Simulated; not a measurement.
Bond length: BLYP/6-31G* against CCSD(T) for 6 species with O–H bonds (Å; each level at its own relaxed geometries; where no basis is named, def2-TZVP; correlated levels with the program's default frozen cores; DFT functionals carry a dispersion term only where D3 is named; B3LYP without a tag has the VWN-RPA local term).

```json
[
 {"species": "methanol, singlet", "quantity": "mean O–H bond", "BLYP/6-31G*": "0.980"},
 {"species": "[H3O2]+, singlet", "quantity": "mean O–H bond", "BLYP/6-31G*": "1.004"},
 {"species": "hydrogen peroxide, singlet", "quantity": "mean O–H bond", "BLYP/6-31G*": "0.986"},
 {"species": "[BH(OH)]+, singlet", "quantity": "mean O–H bond", "BLYP/6-31G*": "0.981"},
 {"species": "water, singlet", "quantity": "mean O–H bond", "BLYP/6-31G*": "0.980"},
 {"species": "[H3OSi]+, singlet", "quantity": "mean O–H bond", "BLYP/6-31G*": "0.986"}
]
```

Question: Predict the sign and size of the difference between BLYP/6-31G* and CCSD(T) for these rows.

Answer: Over these rows BLYP/6-31G* lies above CCSD(T) in 6 and below it in 0. Mean signed difference +0.016 Å (median +0.017), mean absolute 0.016 Å. Range: +0.011 ([BH(OH)]+, singlet) to +0.017 (methanol, singlet); nearest: [BH(OH)]+, singlet. Mean absolute difference of the other levels: B3LYP/6-31G* 0.005, MP2 0.001. Closest to frozen-core CCSD(T)/def2-TZVP on these rows: MP2 (levels within 20 % of the best count alike); MP2 shares the basis and frozen core of the reference.

```json
[
 {"species": "methanol, singlet", "quantity": "mean O–H bond", "BLYP/6-31G*": "0.980", "B3LYP/6-31G*": "0.969", "MP2": "0.963", "CCSD(T)": "0.963", "BLYP/6-31G* − CCSD(T)": "+0.017"},
 {"species": "[H3O2]+, singlet", "quantity": "mean O–H bond", "BLYP/6-31G*": "1.004", "B3LYP/6-31G*": "0.992", "MP2": "0.988", "CCSD(T)": "0.987", "BLYP/6-31G* − CCSD(T)": "+0.017"},
 {"species": "hydrogen peroxide, singlet", "quantity": "mean O–H bond", "BLYP/6-31G*": "0.986", "B3LYP/6-31G*": "0.974", "MP2": "0.969", "CCSD(T)": "0.969", "BLYP/6-31G* − CCSD(T)": "+0.017"},
 {"species": "[BH(OH)]+, singlet", "quantity": "mean O–H bond", "BLYP/6-31G*": "0.981", "B3LYP/6-31G*": "0.973", "MP2": "0.971", "CCSD(T)": "0.969", "BLYP/6-31G* − CCSD(T)": "+0.011"},
 {"species": "water, singlet", "quantity": "mean O–H bond", "BLYP/6-31G*": "0.980", "B3LYP/6-31G*": "0.969", "MP2": "0.962", "CCSD(T)": "0.963", "BLYP/6-31G* − CCSD(T)": "+0.017"},
 {"species": "[H3OSi]+, singlet", "quantity": "mean O–H bond", "BLYP/6-31G*": "0.986", "B3LYP/6-31G*": "0.975", "MP2": "0.971", "CCSD(T)": "0.970", "BLYP/6-31G* − CCSD(T)": "+0.016"}
]
```

CCSD(T) is a level with limits of its own, so these are differences from it and not errors. How the rows were picked: each rests on the lowest structure that CCSD(T) found for a species, here main-group singlets alone whose bonds of this kind lie within 0.06 Å of each other, and only if it has the bonds drawn (isomer and cluster sets apart). 7 such values of this class stand on points that pass the checks (modes over 15 cm⁻¹, clear bonding, no singlet with degenerate open orbitals and, where defined, T1 under 0.022 for singlets or 0.03 for open shells and <S²> within 0.1 of the pure value); d metals and atoms beyond krypton are not taken. For 6 of them BLYP/6-31G* reaches like points (same bonds, angles within 12°, torsions within 30°, angle sums at three-coordinate atoms within 8°) that pass too; the other 1 are left out, so the spread may be understated. All of them are shown. Differences are taken before rounding.
